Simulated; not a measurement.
The volume per atom in a series of structures.

Cell A: C (diamond, Fd-3m), 2 atoms in the cell, k-point mesh 16×16×16 on the run's own vectors.
```yaml
crystal:
  lattice:
    - [0.00000, 1.78579, 1.78579]
    - [1.78579, 0.00000, 1.78579]
    - [1.78579, 1.78579, 0.00000]
  atoms:
    - { symbol: C, position: [0.25000, 0.25000, 0.25000] }
    - { symbol: C, position: [0.00000, 0.00000, 0.00000] }
```

Cell B: BC23 (Pm), 24 atoms in the cell; this is a structure built by hand that this text hasn't matched to a measured one, k-point mesh 13×8×3 on the run's own vectors.
```
CELL_PARAMETERS angstrom
      0.00000    -2.52356     0.00000
     -4.40528     0.00000     0.00672
      0.01902     0.00000   -12.45887
ATOMIC_POSITIONS crystal
  C  0.00000 0.99989 0.99996
  C  0.50000 0.49958 0.99996
  C  0.00000 0.99924 0.87544
  C  0.50000 0.49875 0.87584
  C  0.50000 0.16558 0.83387
  C  0.00000 0.66515 0.83488
  C  0.50000 0.16538 0.70899
  C  0.00000 0.66342 0.71157
  C  0.00000 0.33357 0.66773
  C  0.50000 0.82930 0.66869
  C  0.00000 0.34007 0.54391
  C  0.50000 0.81777 0.54750
  B  0.00000 0.00873 0.49698
  C  0.50000 0.50179 0.50115
  C  0.00000 0.00215 0.37023
  C  0.50000 0.50221 0.37435
  C  0.50000 0.16892 0.33040
  C  0.00000 0.66816 0.33202
  C  0.50000 0.16912 0.20620
  C  0.00000 0.66634 0.20704
  C  0.00000 0.33426 0.16510
  C  0.50000 0.83385 0.16596
  C  0.00000 0.33349 0.04098
  C  0.50000 0.83327 0.04127
```

Computed with an electronic-structure code (plane waves, PAW), the program's default PAW set. Each column's cells are at rest at that level. The structures are the rest points that the relaxations reached, not proven lowest. Larger cells are relaxed from a start prepared with the learned potential CHGNet, on a coarser mesh till forces fall under 0.03 eV/Å, which some starts already meet. The meshes named are those of the closing points.

Values (Å³):

| system | PBE | r2SCAN (own geometry) |
|---|---|---|
| A | 5.69 | 5.64 |
| B | 5.77 | 5.72 |

With PBE the value of B exceeds that of A by 0.08 Å³. With r2SCAN (own geometry) the value of B exceeds that of A by 0.08 Å³.

The program is an electronic-structure code.
